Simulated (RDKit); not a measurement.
# C4H8O (2-butanone): levels of theory compared

Aim: a comparison of 3 runs (MMFF94, UFF, extended Hückel) of C4H8O (2-butanone). The job is set up through a Python script.

The calculation is run with RDKit 2026.09.1.

2 further runs of the same task are left out: 2 set aside as unsound or not needed.

**1. Starting point**

The species is C4H8O (13 atoms), meant as a singlet with charge 0. As SMILES, `CCC(C)=O`. The shape is that of a PBE0-D4/def2-TZVP optimisation. This is one conformer, not always the lowest.

Bond lengths: C1–C2 1.527 Å, C2–C3 1.512 Å, C3–C4 1.505 Å, C3–O5 1.206 Å, C1–H6 1.091 Å, C1–H7 1.092 Å, C1–H8 1.093 Å, C2–H9 1.094 Å, C2–H10 1.092 Å, C4–H11 1.093 Å, C4–H12 1.095 Å, C4–H13 1.088 Å. Some angles: C1–C2–C3 110.3°, C2–C3–C4 116.7°, C2–C3–O5 121.3°, C4–C3–O5 121.9°, C1–C2–H9 109.9°, C1–C2–H10 110.0°, C3–C2–H9 110.1°, C3–C2–H10 107.8°, C2–C1–H6 110.6°, C2–C1–H7 110.5°.

**2. The energy at MMFF94 (run 1)**

Input file mol.xyz:

```xyz
13

C     -1.145600     1.128600    -0.438000
C      0.104000     0.866600     0.400200
C      0.917600    -0.253800    -0.206600
C      0.580900    -1.652300     0.236700
O      1.778900    -0.032900    -1.021800
H     -1.729800     1.946300    -0.012200
H     -0.871200     1.401500    -1.458700
H     -1.791800     0.248500    -0.484700
H     -0.181700     0.612400     1.425300
H      0.731300     1.759600     0.423400
H     -0.499800    -1.816400     0.230900
H      0.914800    -1.787200     1.270500
H      1.077500    -2.382200    -0.399800
```

Input file ff.py:

```python
# MMFF94 energy with RDKit
import json
import numpy as np
from rdkit import Chem
from rdkit.Chem import AllChem
from rdkit.Chem import rdDetermineBonds

mol = Chem.MolFromXYZFile("mol.xyz")
rdDetermineBonds.DetermineBonds(mol, charge=0)
print("perceived SMILES:", Chem.MolToSmiles(Chem.RemoveHs(mol)))
symbols = [a.GetSymbol() for a in mol.GetAtoms()]
start = mol.GetConformer().GetPositions().copy()

props = AllChem.MMFFGetMoleculeProperties(mol, mmffVariant="MMFF94")
ff = AllChem.MMFFGetMoleculeForceField(mol, props)
e = ff.CalcEnergy()
g = np.array(ff.CalcGrad()).reshape(-1, 3)
print(f"MMFF94 energy {e:.5f} kcal/mol, gradient norm {np.linalg.norm(g):.4f} kcal/mol/angstrom")
print("atom  type  charge   gradient")
for i, a in enumerate(symbols):
    print(f"{a:<2}{i + 1:<3} {props.GetMMFFAtomType(i):4d} {props.GetMMFFPartialCharge(i):8.4f}  " + " ".join(f"{c:9.4f}" for c in g[i]))
names = ["Bond", "Angle", "StretchBend", "Oop", "Torsion", "VdW", "Ele"]
terms = []
for name in names:
    for other in names:
        getattr(props, f"SetMMFF{other}Term")(other == name)
    terms.append(AllChem.MMFFGetMoleculeForceField(mol, props).CalcEnergy())
    print(f"{name:<12} {terms[-1]:11.5f} kcal/mol")
json.dump(dict(symbols=symbols, start=start.tolist(), energy=e, gradient=g.tolist(), charges_other=[props.GetMMFFPartialCharge(i) for i in range(len(symbols))], atom_types=[str(props.GetMMFFAtomType(i)) for i in range(len(symbols))], energy_term_names=names, energy_terms=terms), open("results.json", "w"))
```

Launch:

```console
$ python ff.py
```

The log of the run:

```text
perceived SMILES: CCC(C)=O
MMFF94 energy 2.31010 kcal/mol, gradient norm 67.5871 kcal/mol/angstrom
atom  type  charge   gradient
C 1      1   0.0000    -4.8315    0.5768   -3.6978
C 2      1   0.0610     8.9527    1.0301    5.4412
C 3      3   0.4480    34.6314    8.1854  -28.3316
C 4      1   0.0610     2.4020   -1.6036  -11.6362
O 5      7  -0.5700   -33.5494   -6.9303   30.5724
H 6      5   0.0000     0.0434   -2.0224   -1.3336
H 7      5   0.0000    -0.0542   -0.0250    2.5389
H 8      5   0.0000    -0.5181    1.9397    0.2083
H 9      5   0.0000    -2.8312   -0.0427   -0.8563
H 10     5   0.0000    -0.6981   -2.5635   -2.8098
H 11     5   0.0000    -0.1411   -0.3344    5.9839
H 12     5   0.0000    -3.2690   -0.1413    1.3878
H 13     5   0.0000    -0.1371    1.9311    2.5328
Bond             0.52266 kcal/mol
Angle            0.84380 kcal/mol
StretchBend      0.18732 kcal/mol
Oop              0.00980 kcal/mol
Torsion         -1.74611 kcal/mol
VdW              2.49264 kcal/mol
Ele              0.00000 kcal/mol
```

Run time: 0.3 s. Hardware: 1 thread of Intel Xeon Platinum 8175M at 2.50GHz (Skylake/Cascade Lake), shared host.

**3. A single-point energy at UFF (run 2)**

Input file mol.sdf:

```

     RDKit          3D

 13 12  0  0  0  0  0  0  0  0999 V2000
   -1.1456    1.1286   -0.4380 C   0  0  0  0  0  0  0  0  0  0  0  0
    0.1040    0.8666    0.4002 C   0  0  0  0  0  0  0  0  0  0  0  0
    0.9176   -0.2538   -0.2066 C   0  0  0  0  0  0  0  0  0  0  0  0
    0.5809   -1.6523    0.2367 C   0  0  0  0  0  0  0  0  0  0  0  0
    1.7789   -0.0329   -1.0218 O   0  0  0  0  0  0  0  0  0  0  0  0
   -1.7298    1.9463   -0.0122 H   0  0  0  0  0  0  0  0  0  0  0  0
   -0.8712    1.4015   -1.4587 H   0  0  0  0  0  0  0  0  0  0  0  0
   -1.7918    0.2485   -0.4847 H   0  0  0  0  0  0  0  0  0  0  0  0
   -0.1817    0.6124    1.4253 H   0  0  0  0  0  0  0  0  0  0  0  0
    0.7313    1.7596    0.4234 H   0  0  0  0  0  0  0  0  0  0  0  0
   -0.4998   -1.8164    0.2309 H   0  0  0  0  0  0  0  0  0  0  0  0
    0.9148   -1.7872    1.2705 H   0  0  0  0  0  0  0  0  0  0  0  0
    1.0775   -2.3822   -0.3998 H   0  0  0  0  0  0  0  0  0  0  0  0
  2  1  1  0
  3  2  1  0
  4  3  1  0
  5  3  2  0
  6  1  1  0
  7  1  1  0
  8  1  1  0
  9  2  1  0
 10  2  1  0
 11  4  1  0
 12  4  1  0
 13  4  1  0
M  END
$$$$
```

Input file run.py:

```python
# UFF energy with RDKit
import json
import numpy as np
from rdkit import Chem
from rdkit.Chem import AllChem

molecule = Chem.MolFromMolFile("mol.sdf", removeHs=False)
symbols = [a.GetSymbol() for a in molecule.GetAtoms()]
start = molecule.GetConformer().GetPositions().copy()

ff = AllChem.UFFGetMoleculeForceField(molecule)
e = ff.CalcEnergy()
g = np.array(ff.CalcGrad()).reshape(-1, 3)
print(f"UFF energy {e:.5f} kcal/mol, gradient norm {np.linalg.norm(g):.4f} kcal/mol/angstrom")
json.dump(dict(symbols=symbols, start=start.tolist(), energy=e, gradient=g.tolist()), open("results.json", "w"))
```

Launch:

```console
$ python run.py
```

The log of the run:

```text
UFF energy 5.72198 kcal/mol, gradient norm 80.4897 kcal/mol/angstrom
```

It took 0.26 s on 1 thread of Intel Xeon Platinum 8175M at 2.50GHz (Skylake/Cascade Lake), shared host.

**4. Energy and one-electron properties at extended Hückel (run 3)**

mol.xyz is that of step 2.

Input file ff.py:

```python
# eht eht with RDKit
import json
import numpy as np
from rdkit import Chem
from rdkit.Chem import AllChem
from rdkit.Chem import rdDetermineBonds
from rdkit.Chem import rdEHTTools

mol = Chem.MolFromXYZFile("mol.xyz")
symbols = [a.GetSymbol() for a in mol.GetAtoms()]
start = mol.GetConformer().GetPositions().copy()

ok, res = rdEHTTools.RunMol(mol, keepOverlapAndHamiltonianMatrices=True)
if not ok:
    raise RuntimeError("the extended Hueckel run failed")
eps = np.array(res.GetOrbitalEnergies())
nel = res.numElectrons
homo = (nel + 1) // 2 - 1
print(f"{res.numOrbitals} orbitals, {nel} valence electrons, sum of one-electron energies {res.totalEnergy:.4f} eV")
for i in range(max(0, homo - 5), min(len(eps), homo + 4)):
    print(f"{i + 1:4d} {eps[i]:10.4f} eV", "(HOMO)" if i == homo else "(LUMO)" if i == homo + 1 else "")
q = np.array(res.GetAtomicCharges())
print("Mulliken charges:", " ".join(f"{a}{i + 1}={c:+.3f}" for i, (a, c) in enumerate(zip(symbols, q))))
op = res.GetReducedOverlapPopulationMatrix()
pairs = [(k, i, op[i * (i + 1) // 2 + k]) for i in range(len(symbols)) for k in range(i) if abs(op[i * (i + 1) // 2 + k]) > 0.1]
print("reduced overlap populations above 0.1")
for k, i, p in pairs:
    print(f"  {symbols[k]}{k + 1}-{symbols[i]}{i + 1} {p:7.3f}")
json.dump(dict(symbols=symbols, start=start.tolist(), energy=res.totalEnergy * 23.060548, homo=eps[homo], lumo=eps[homo + 1] if homo + 1 < len(eps) else None, orbital_energies=eps.round(4).tolist(), charges_mulliken=q.tolist(), bond_orders=[[k + 1, i + 1, round(p, 4)] for k, i, p in pairs], nel=nel), open("results.json", "w"))
```

Launch:

```console
$ python ff.py
```

The log of the run:

```text
28 orbitals, 30 valence electrons, sum of one-electron energies -555.7874 eV
  10   -15.2962 eV
  11   -15.1699 eV
  12   -14.7145 eV
  13   -14.5339 eV
  14   -14.3233 eV
  15   -12.7435 eV (HOMO)
  16    -8.9276 eV (LUMO)
  17     2.7383 eV
  18     3.3857 eV
Mulliken charges: C1=-0.024 C2=-0.024 C3=+0.988 C4=-0.088 O5=-1.077 H6=+0.020 H7=+0.019 H8=+0.019 H9=+0.022 H10=+0.023 H11=+0.042 H12=+0.051 H13=+0.027
reduced overlap populations above 0.1
  C1-C2   0.718
  C2-C3   0.827
  C3-C4   0.817
  C3-O5   0.944
  C1-H6   0.789
  C1-H7   0.792
  C1-H8   0.791
  C2-H9   0.791
  C2-H10   0.787
  C4-H11   0.777
  C4-H12   0.767
  C4-H13   0.787
```

Run time: 0.3 s. Hardware: 1 thread of Intel Xeon Platinum 8175M at 2.50GHz (Skylake/Cascade Lake), shared host.

Atomic charges (e):

```
atom  Mulliken
  C1    -0.024
  C2    -0.024
  C3    +0.988
  C4    -0.088
  O5    -1.077
  H6    +0.020
  H7    +0.019
  H8    +0.019
  H9    +0.022
 H10    +0.023
 H11    +0.042
 H12    +0.051
 H13    +0.027
```

**5. All runs side by side**

```csv
run,level,task,energy (Eh),largest force (eV/Å),wall time
1,MMFF94,energy,0.003681,1.991,0.3 s
2,UFF,energy,0.009119,2.514,0.26 s
3,extended Hückel,properties,-20.424809,–,0.3 s
```

**6. Outcome**

| quantity | value |
| --- | --- |
| run 3: sum of orbital energies | -20.42481 Eh |
| run 3: HOMO energy | -12.74 eV |
| run 3: LUMO energy | -8.93 eV |
| run 3: HOMO–LUMO gap | 3.82 eV |

What this shows: Force-field and semi-empirical energies have zeros of their own, so their totals don't compare. All runs together took 0.86 s, the longest 0.3 s.
